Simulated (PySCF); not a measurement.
The scaffold ethyl-X carries different groups X. Isolated molecules, 0 K electronic values unless said otherwise. One relaxed conformer stands for each flexible species; it need not be the lowest. Strings in code marks are SMILES.

Method: PBE-D3(BJ)/def2-TZVP // B3LYP-D3(BJ)/def2-TZVP (PySCF 2.14.0). Delta-SCF ions had no search for a lower state. Excitations are Tamm–Dancoff values on a coarser integration grid. The basis has no diffuse functions, so Rydberg states are missing or too high.

| species | HOMO (eV) | HOMO–LUMO gap (eV) | S1 excitation (TDA) (eV) | vertical ionisation energy (Delta-SCF) (eV) |
|---|---|---|---|---|
| X = isopropyl (`CCC(C)C` (C–C–C–C torsion 173°)) | -7.43 | 7.84 | 7.92 | 10.34 |
| X = methoxy (`CCOC` (C–C–O–C torsion 73°)) | -5.73 | 6.28 | 6.35 | 9.42 |
| X = cyano (`CCC#N`) | -7.96 | 7.53 | 7.60 | 11.50 |
| X = acetyl (`CCC(C)=O` (C–C–C–O torsion 7°)) | -5.58 | 4.11 | 4.36 | 9.24 |
| X = mercapto | -5.51 | 5.08 | 5.24 | 9.09 |
| X = germyl (`C[CH2][GeH3]`) | -7.04 | 7.08 | 7.26 | 10.15 |
